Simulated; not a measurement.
Input (B3LYP-D3(BJ)/def2-TZVP):

Input:
```yaml
crystal:
  periodic: [false, false, false]
  atoms:
    - {symbol: O, position_ang: [1.47664661, 0.65157187, 0.11409321]}
    - {symbol: C, position_ang: [0.23476681, 0.66932126, -0.01120765]}
    - {symbol: H, position_ang: [-0.18423167, 1.67682606, -0.10842838]}
    - {symbol: C, position_ang: [-0.65148428, -0.46080192, -0.03775811]}
    - {symbol: H, position_ang: [-0.15574051, -1.42556688, 0.06551007]}
    - {symbol: H, position_ang: [-1.41967564, -0.34218032, 0.73767054]}
    - {symbol: H, position_ang: [-1.24885091, -0.43592472, -0.95861035]}
    - {symbol: H, position_ang: [1.92793075, -0.21902820, 0.20717405]}
basis:
  gaussian:
    orbitals: def2-TZVP
hamiltonian:
  xc: b3lyp
  dispersion: d3bj
total_charge: 1
relax: {f_tol: 0.002, max_steps: 150}
```

End of the output:

```
the calculation of the forces begins
reference -4196.09938260 eV, -154.2038080924 hartree; 12, 12 occupied and 111, 111 virtual orbitals, 731 factors
relax step   3: F+E_penalty+E_count = -4196.26971863 eV  Δ(F+E_penalty+E_count) = -6.147e-3 eV  max|allowed force component| = 4.508e-2 eV/Å  Δτ_max = 0.0287 Å  (31 SCF iters, accepted)
these checks for a lower state are left out or cut short: starts, cluster_reference, orbital_swaps, neighbouring_geometries, increment
integrals: 0.03 GiB planned
731 factors; their error is unknown
mean field: 0.35 GiB planned
mean field evaluation 32: about -4196.1134 eV, gradient 6.1e-1 eV
mean field -4196.09927817 eV, -154.2038042544 hartree, gradient 1.2e-5 eV, S^2 0.000000; 0 other end points of the search recorded, 0 dependent functions left out
the calculation of the forces begins
reference -4196.09948148 eV, -154.2038117259 hartree; 12, 12 occupied and 111, 111 virtual orbitals, 731 factors
relax step   4: F+E_penalty+E_count = -4196.26987909 eV  Δ(F+E_penalty+E_count) = -1.605e-4 eV  max|allowed force component| = 5.181e-2 eV/Å  Δτ_max = 0.0075 Å  (31 SCF iters, accepted)
these checks for a lower state are left out or cut short: starts, cluster_reference, orbital_swaps, neighbouring_geometries, increment
integrals: 0.03 GiB planned
731 factors; their error is unknown
mean field: 0.35 GiB planned
mean field -4196.09935590 eV, -154.2038071112 hartree, gradient 1.2e-5 eV, S^2 0.000000; 0 other end points of the search recorded, 0 dependent functions left out
the calculation of the forces begins
reference -4196.09955919 eV, -154.2038145817 hartree; 12, 12 occupied and 111, 111 virtual orbitals, 731 factors
relax step   5: F+E_penalty+E_count = -4196.26997773 eV  Δ(F+E_penalty+E_count) = -9.864e-5 eV  max|allowed force component| = 3.306e-3 eV/Å  Δτ_max = 0.0024 Å  (32 SCF iters, accepted)
these checks for a lower state are left out or cut short: starts, cluster_reference, orbital_swaps, neighbouring_geometries, increment
integrals: 0.03 GiB planned
731 factors; their error is unknown
mean field: 0.35 GiB planned
mean field -4196.09935454 eV, -154.2038070611 hartree, gradient 1.2e-5 eV, S^2 0.000000; 0 other end points of the search recorded, 0 dependent functions left out
the calculation of the forces begins
reference -4196.09955782 eV, -154.2038145316 hartree; 12, 12 occupied and 111, 111 virtual orbitals, 731 factors
relax step   6: F+E_penalty+E_count = -4196.26997799 eV  Δ(F+E_penalty+E_count) = -2.517e-7 eV  max|allowed force component| = 8.038e-4 eV/Å  Δτ_max = 0.0002 Å  (31 SCF iters, accepted)
integrals: 0.03 GiB planned
731 factors; their error is unknown
mean field: 0.35 GiB planned
mean field evaluation 64: about -4196.1133 eV, gradient 5.9e-1 eV
mean field -4196.09935454 eV, -154.2038070611 hartree, gradient 1.2e-5 eV, S^2 0.000000; 1 other end points of the search recorded, 0 dependent functions left out
the calculation of the forces begins
reference -4196.09955782 eV, -154.2038145316 hartree; 12, 12 occupied and 111, 111 virtual orbitals, 731 factors
Total energy: -4196.27018127 eV, -154.2100848275 hartree
Atom 0 at     1.478535     0.658655     0.114013 Å, force    -0.000072     0.000111     0.000184 eV/Å
Atom 1 at     0.224457     0.680625    -0.012873 Å, force    -0.000153    -0.000804    -0.000188 eV/Å
Atom 2 at    -0.171382     1.691982    -0.108253 Å, force    -0.000048     0.000255    -0.000070 eV/Å
Atom 3 at    -0.651038    -0.473538    -0.037060 Å, force     0.000307     0.000181     0.000056 eV/Å
Atom 4 at    -0.139565    -1.429033     0.066987 Å, force     0.000082    -0.000008     0.000165 eV/Å
Atom 5 at    -1.404329    -0.342335     0.753532 Å, force     0.000006    -0.000049     0.000030 eV/Å
Atom 6 at    -1.231184    -0.437540    -0.970786 Å, force    -0.000034     0.000305    -0.000066 eV/Å
Atom 7 at     1.873868    -0.234599     0.202883 Å, force    -0.000089     0.000010    -0.000111 eV/Å
Dipole moment:    -0.136920    -0.185534    -0.003509 e Å
```

It need not be the lowest isomer of its formula.
